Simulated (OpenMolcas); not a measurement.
# A workflow on HBS (hydrogen boron sulfide)

Wanted: the energy (HF/ANO-RCC-MB), then the excited states (CASSCF(4,4)/ANO-RCC-VDZP), then the excited states (CASPT2(4,4)/ANO-RCC-VDZP) of HBS (hydrogen boron sulfide). 

Program for the calculation: OpenMolcas 26.06.

**1. The molecule**

HBS: 3 atoms, total charge 0, spin state singlet. As SMILES, `B=S`. The shape is that of a PBE0-D4/def2-TZVP optimisation.

Bond lengths: B1–S2 1.598 Å, B1–H3 1.175 Å. Angles: S2–B1–H3 180.0°.

**2. A single-point energy at HF/ANO-RCC-MB (DKH2) (run 1)**

File step1.input:

```
&GATEWAY
Coord
3
angstrom
B       -0.038660      -0.014560       0.134750
S        0.399170       0.147640      -1.393290
H       -0.360510      -0.133080       1.258530
Basis=ANO-RCC-MB
Group=NoSym
&SEWARD
&SCF
PrOrbitals=0
```

Run with:

```bash
export MOLCAS_MEM=1860
pymolcas step1.input > step1.log
```

Standard output:

```text
--- Start Module: gateway ---
[...]
--- Stop Module: gateway /rc=_RC_ALL_IS_WELL_ ---
--- Start Module: seward ---
[...]
      Basis functions           15
--- Stop Module: seward /rc=_RC_ALL_IS_WELL_ ---
--- Start Module: scf ---
[...]
       Convergence after   8 Iterations
[...]
::    Total SCF energy                               -423.8086091609
[...]
      Total spin, S                                     0.0000000000
[...]
      Total electronic charge=   22.000000
      Total            charge=   -0.000000
[...]
      Dipole Moment (debye):
      Origin of the operator (angstrom)=    0.2722    0.1006   -0.9501
                   X= -4.4517E-01               Y= -1.6508E-01               Z=  1.5535E+00           Total=  1.6245E+00
      Quadrupole Moment (debye*angstrom):
[...]
--- Stop Module: scf /rc=_RC_ALL_IS_WELL_ ---
[...]
```

Wall time 1.6 s (1 thread of Arm Neoverse V2, shared host); peak memory 0.37 GiB.

**3. The excited states at CASSCF(4,4)/ANO-RCC-VDZP (DKH2, 3 states averaged) (run 2)**

File step2.input:

```
* BHS CASSCF
&GATEWAY
Coord
3
angstrom
B       -0.038660      -0.014560       0.134750
S        0.399170       0.147640      -1.393290
H       -0.360510      -0.133080       1.258530
Basis = ANO-RCC-MB
Group = NoSym
&SEWARD
&RASSCF
FileOrb = $CurrDir/step1.ScfOrb
Spin = 1
Nactel = 4 0 0
Inactive = 9
Ras2 = 4
CIRoot = 3 3 1
OrbListing = Nothing
>>> COPY $Project.RunFile RUNFIL1
>>> COPY $Project.RasOrb INPORB
&GATEWAY
Coord
3
angstrom
B       -0.038660      -0.014560       0.134750
S        0.399170       0.147640      -1.393290
H       -0.360510      -0.133080       1.258530
Basis = ANO-RCC-VDZP
Group = NoSym
&SEWARD
>>> COPY $Project.RunFile RUNFIL2
&EXPBAS
&RASSCF
FileOrb = $Project.ExpOrb
Spin = 1
Nactel = 4 0 0
Inactive = 9
Ras2 = 4
CIRoot = 3 3 1
OrbListing = Nothing
OrbAppear = Compact
```

Run with:

```bash
export MOLCAS_MEM=1860
pymolcas step2.input > step2.log
```

Standard output, cut to the lines that bear on the results:

```text
--- Start Module: gateway ---
[...]
      Basis functions           15
[...]
      Number of active orbitals                  4
[...]
      Spin quantum number                      0.0
[...]
      Active orbitals                            4
[...]
      Number of CSFs                            20
[...]
      Number of root(s) required                 3
[...]
      Convergence after  9 iterations
[...]
      printout of CI-coefficients larger than  0.05 for root  1
      energy=    -423.850890
      conf/sym  1111     Coeff  Weight
             1  2200  -0.94163 0.88667
             2  2ud0   0.19064 0.03634
             5  u20d  -0.19064 0.03634
             6  2020   0.10805 0.01167
            10  udud  -0.09418 0.00887
            14  0202   0.10805 0.01167
[...]
      Natural orbitals and occupation numbers for root  1
      sym 1:   1.942465   1.942465   0.057535   0.057535
      Natural orbitals and occupation numbers for root  2
      sym 1:   1.498178   1.498185   0.501822   0.501815
      Natural orbitals and occupation numbers for root  3
      sym 1:   1.499356   1.499356   0.500644   0.500644
      ************************************************************************************************************************
      *                                                    Final results                                                     *
[...]
::    RASSCF root number  1 Total energy:   -423.85088957
::    RASSCF root number  2 Total energy:   -423.62912253
::    RASSCF root number  3 Total energy:   -423.62294622
[...]
      Basis functions           37
[...]
--- Start Module: expbas ---
[...]
      Convergence after 10 iterations
[...]
      Natural orbitals and occupation numbers for root  1
      sym 1:   1.951119   1.951119   0.048881   0.048881
      Natural orbitals and occupation numbers for root  2
      sym 1:   1.498120   1.498130   0.501880   0.501870
      Natural orbitals and occupation numbers for root  3
      sym 1:   1.499309   1.499300   0.500691   0.500700
      ************************************************************************************************************************
      *                                                    Final results                                                     *
[...]
::    RASSCF root number  1 Total energy:   -423.95215191
::    RASSCF root number  2 Total energy:   -423.74637748
::    RASSCF root number  3 Total energy:   -423.74139070
[...]
```

It took 5.4 s on 1 thread of Arm Neoverse V2, shared host; peak memory 0.38 GiB.

The roots found:

| excited state | energy (eV) |
| --- | --- |
| 1 | 5.599 |
| 2 | 5.735 |

**4. The excited states at CASPT2(4,4)/ANO-RCC-VDZP (DKH2, ipea shift 0.25 Eh, pt2 variant MS, 3 states averaged) (run 3)**

File step3.inp:

```
&gateway
coord
3
angstrom
B       -0.038660      -0.014560       0.134750
S        0.399170       0.147640      -1.393290
H       -0.360510      -0.133080       1.258530
basis=ANO-RCC-VDZP
group=NoSym
&seward
&rasscf
fileorb=$CurrDir/step2.RasOrb
spin=1
nactel=4 0 0
inactive=9
ras2=4
ciroot=3 3 1
orblisting=Nothing
orbappear=Compact
&caspt2
multistate=all
imaginary=0.2
&rassi
nrofjobiphs=1 all
iphnames
JOBMIX
ejob
```

Run with:

```bash
export MOLCAS_MEM=1860
pymolcas step3.inp > step3.log
```

Standard output, cut to the lines that bear on the results:

```text
--- Start Module: gateway ---
[...]
      Basis functions           37
[...]
      Number of active orbitals                  4
[...]
      Spin quantum number                      0.0
[...]
      Active orbitals                            4
[...]
      Number of CSFs                            20
[...]
      Number of root(s) required                 3
[...]
      Convergence after  4 iterations
[...]
      printout of CI-coefficients larger than  0.05 for root  1
      energy=    -423.952152
      conf/sym  1111     Coeff  Weight
             1  2200  -0.95290 0.90803
             3  2u0d   0.16408 0.02692
             4  u2d0   0.16408 0.02692
             8  2002   0.09940 0.00988
            10  udud   0.08476 0.00718
            12  0220   0.09940 0.00988
[...]
      Natural orbitals and occupation numbers for root  1
      sym 1:   1.951119   1.951119   0.048881   0.048881
      Natural orbitals and occupation numbers for root  2
      sym 1:   1.498120   1.498130   0.501880   0.501870
      Natural orbitals and occupation numbers for root  3
      sym 1:   1.499310   1.499300   0.500690   0.500700
      ************************************************************************************************************************
      *                                                    Final results                                                     *
[...]
::    RASSCF root number  1 Total energy:   -423.95215211
::    RASSCF root number  2 Total energy:   -423.74637737
[...]
      Dipole Moment (debye):
      Origin of the operator (angstrom)=    0.2722    0.1006   -0.9501
                   X= -1.1414E-01               Y= -4.2044E-02               Z=  3.9853E-01           Total=  4.1668E-01
      Quadrupole Moment (debye*angstrom):
[...]
::    MS-CASPT2 Root  3     Total energy:   -423.92567553
[...]
::    RASSI State    1     Total energy:    -424.13423223375310
::    RASSI State    2     Total energy:    -423.92918529343274
::    RASSI State    3     Total energy:    -423.92567552888670
[...]
  SPIN-FREE ENERGIES:
  (Shifted by EMIN (a.u.) =       -424.1342322338)
 SF State       Relative EMIN(au)   Rel lowest level(eV)    D:o, cm**(-1)
     1             0.0000000000        0.0000000000              0.0000
     2             0.2050469403        5.5796114916          45002.6016
     3             0.2085567049        5.6751170503          45772.9059
[...]
--- Stop Module: rassi /rc=_RC_ALL_IS_WELL_ ---
[...]
```

Run time: 3.3 s. Hardware: 1 thread of Arm Neoverse V2, shared host; peak memory 0.38 GiB.

The roots found:

| excited state | energy (eV) | strength |
| --- | --- | --- |
| 1 | 5.580 | 0.0000 |
| 2 | 5.675 | 0.0000 |

**5. Outcome**

| quantity | value |
| --- | --- |
| run 1, HF/ANO-RCC-MB: total energy | -423.80861 Eh |
| run 1, HF/ANO-RCC-MB: dipole moment | 1.62 D |
| run 1, HF/ANO-RCC-MB: HOMO energy | -12.35 eV |
| run 1, HF/ANO-RCC-MB: LUMO energy | 1.99 eV |
| run 1, HF/ANO-RCC-MB: HOMO–LUMO gap | 14.34 eV |
| run 2, CASSCF(4,4)/ANO-RCC-VDZP: energy of the lowest of 3 roots | -423.95215 Eh |
| run 2, CASSCF(4,4)/ANO-RCC-VDZP: dipole moment (CASSCF density) | 0.98 D |
| run 2, CASSCF(4,4)/ANO-RCC-VDZP: lowest excitation energy within this active space | 5.60 eV |
| run 3, CASPT2(4,4)/ANO-RCC-VDZP: energy of the lowest of 3 roots | -424.13423 Eh |
| run 3, CASPT2(4,4)/ANO-RCC-VDZP: dipole moment (CASSCF density) | 0.98 D |
| run 3, CASPT2(4,4)/ANO-RCC-VDZP: lowest excitation energy within this active space | 5.58 eV |
